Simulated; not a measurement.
in.yaml

```yaml
crystal:
  periodic: [false, false, false]
  atoms:
    - {symbol: C, position_ang: [0.000000, -0.230648, 1.382426]}
    - {symbol: C, position_ang: [0.000000, 0.503978, 0.138719]}
    - {symbol: F, position_ang: [0.000000, -0.172798, -0.961661]}
basis:
  gaussian: {orbitals: cc-pVDZ}
magnetization: {spin_polarized: false, initial_magnetization: 1}
correlation: {active_space: {ras: {orbitals: [7, 1, 31], electrons: 15, max_holes: 2, max_particles: 2}, fixed_orbitals: true}}
```

```sh
$ dft run in.yaml --threads 1 --pin off --events-out ev --progress --plain --max-ram 2393MiB
```

The program prints:

```
394 factors; integrals over basis functions are off by at most 1.2e-3 eV
mean field evaluation 1: about -4758.5140 eV, gradient 1.8e1 eV
mean field evaluation 2: about -4758.5190 eV, gradient 1.8e1 eV
mean field evaluation 4: about -4759.4938 eV, gradient 4.1e0 eV
mean field evaluation 8: about -4759.8942 eV, gradient 1.4e0 eV
mean field evaluation 16: about -4760.0498 eV, gradient 1.7e-6 eV
mean field evaluation 32: about -4755.5098 eV, gradient 2.9e1 eV
mean field evaluation 64: about -4760.0214 eV, gradient 1.3e0 eV
mean field evaluation 96: about -4758.9540 eV, gradient 1.7e1 eV
mean field -4760.18205435 eV, -174.9334639300 hartree, gradient 2.6e-6 eV, S^2 0.750000; 7 other end points of the search recorded, 0 dependent functions left out
reference -4760.18205435 eV, -174.9334639300 hartree; 11, 10 occupied and 31, 32 virtual orbitals, 394 factors
state -4770.34707921 eV, -175.3070217036 hartree
Total energy: -4770.34707921 eV, -175.3070217036 hartree
```

Ran on 1 thread of Arm Neoverse V1, shared host: 7 s wall, 0.15 GiB peak host memory.
